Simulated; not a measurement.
Input file:

```yaml
crystal:
  periodic: [false, false, false]
  atoms:
    - {symbol: B, position_ang: [-0.186104, 0.000000, 0.000000]}
    - {symbol: H, position_ang: [-0.782837, 1.033571, 0.000000]}
    - {symbol: H, position_ang: [-0.782837, -1.033571, 0.000000]}
    - {symbol: H, position_ang: [1.298896, 0.000000, 0.000000]}
    - {symbol: H, position_ang: [2.262896, 0.000000, 0.000000]}
basis:
  gaussian: {orbitals: cc-pVDZ}
magnetization: {spin_polarized: true, initial_magnetization: 1}
hamiltonian: {xc: {name: PBE0}}
output: {orbitals: {seedname: orbitals}}
```

```sh
$ dft run in.yaml --threads 1 --pin off --events-out ev --progress --plain --max-ram 2816MiB --backend cpu
```

The program prints:

```
386 factors; their error is unknown
mean field evaluation 1: about -735.4920 eV, gradient 6.0e0 eV
mean field evaluation 2: about -735.7721 eV, gradient 2.8e0 eV
mean field evaluation 4: about -735.8434 eV, gradient 1.9e-1 eV
mean field evaluation 8: about -735.8306 eV, gradient 1.1e-2 eV
mean field evaluation 16: about -735.0276 eV, gradient 4.6e0 eV
mean field -735.83057516 eV, -27.0412748731 hartree, gradient 6.5e-6 eV, S^2 0.758889; 1 other end points of the search recorded, 0 dependent functions left out
reference -735.83059936 eV, -27.0412757626 hartree; 5, 4 occupied and 29, 30 virtual orbitals, 386 factors
Total energy: -735.83059936 eV, -27.0412757626 hartree
```

Ran on 1 thread of AMD EPYC 7R13, shared host: 0.46 s wall, 0.15 GiB peak host memory.
